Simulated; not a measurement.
CH2O2, charge -2, singlet, geometry from GFN2-xTB of the parent state (a state made from the parent by changing its charge) (a gas-phase anion, which may not be bound at this level); BLYP/def2-SV(P) run with an electronic-structure code.

The program was given this input:
Input:
```yaml
crystal:
  periodic: [false, false, false]
  atoms:
    - {symbol: O, position_ang: [0.88165186, -0.79800338, -0.04541124]}
    - {symbol: C, position_ang: [-0.44999146, -0.19581427, 0.20339102]}
    - {symbol: O, position_ang: [-0.57442091, 1.06337156, -0.05525830]}
    - {symbol: H, position_ang: [1.43328073, -0.02488347, -0.20621193]}
    - {symbol: H, position_ang: [-1.19117966, -0.92317640, -0.20877782]}
basis:
  gaussian:
    orbitals: def2-SV_P_.json
hamiltonian:
  xc: blyp
total_charge: -2
```
The basis file holds def2-SV(P) in the JSON format of the Basis Set Exchange.

### Question
Write the output that the program gives for this input, abridged.

### Answer

```
Functional definition: BLYP
544 factors; their error is unknown
mean field evaluation 1: about -5137.6265 eV, gradient 5.8e1 eV
mean field evaluation 2: about -5122.3063 eV, gradient 1.1e2 eV
mean field evaluation 4: about -5143.4550 eV, gradient 3.2e1 eV
mean field evaluation 8: about -5146.9107 eV, gradient 1.4e0 eV
mean field evaluation 16: about -5146.8969 eV, gradient 3.4e-3 eV
mean field -5146.89689901 eV, -189.1449723466 hartree, gradient 2.6e-5 eV, S^2 0.000000; 1 other end points of the search recorded, 0 dependent functions left out
reference -5146.89713379 eV, -189.1449809746 hartree; 13, 13 occupied and 33, 33 virtual orbitals, 544 factors
Total energy: -5146.89713379 eV, -189.1449809746 hartree
```
